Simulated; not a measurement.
A geometry optimisation was started from the structure below. BCl3 (intended: SMILES ClB(Cl)Cl), positions of B1 and Cl2 exchanged; pre-relaxed with B3LYP (VWN5)/def2-TZVP. The geometry shown is the pre-relaxed one.

```xyz
4

B      2.0908    -0.3470    -0.5266
Cl     0.4940    -0.0822    -0.1239
Cl    -1.0783    -0.7653     1.8240
Cl    -1.5065     1.1943    -1.1736
```
Charge 0, spin multiplicity 1.

Method: frozen-core MP2/def2-TZVP, restricted.

The run did not converge; its last values are not results. Cause: geometry relaxation did not converge after 150 steps: max|allowed force component| = 1.38e0 eV/Å (threshold 4.0e-3). More steps would not help: two Cl atoms moved steadily away from the remaining BCl fragment and from each other, to tens of Å, while the energy kept falling. This fall is unphysical: restricted MP2 diverges when an electron pair is pulled apart onto two distant atoms and the orbital gap closes. Start from a geometry closer to equilibrium.

It made 150 energy evaluations.
